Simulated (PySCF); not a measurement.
Input file for PySCF: R-MP2/6-31G* on CH4O (SMILES CO), a point of a bond scan (R = 1.563 Å).

```python
from pyscf import gto, scf, dft, mp
from pyscf.data.elements import chemcore

mol = gto.M(
    atom='''
    C    -0.62975669    0.15473928    0.15036511
    O     0.80969888   -0.28789503   -0.26716976
    H    -0.79856416    0.05001788    1.22795987
    H    -1.32460837   -0.50222009   -0.37088788
    H    -0.84623247    1.18809559   -0.14286853
    H     1.44809050    0.27667585    0.17934454
    ''',
    basis='6-31g*',
    cart=True,
    charge=0, spin=0, verbose=3, max_memory=1800)
mf = scf.RHF(mol)
mf.conv_tol = 1e-8
mf.max_cycle = 100
mf.kernel()
if not mf.converged:
    mf = mf.newton().run(mf.mo_coeff, mf.mo_occ)
pt = mp.MP2(mf, frozen=chemcore(mol)).run()
```

Problem. What total energy does the run end on?

Solution. -115.3358 hartree.
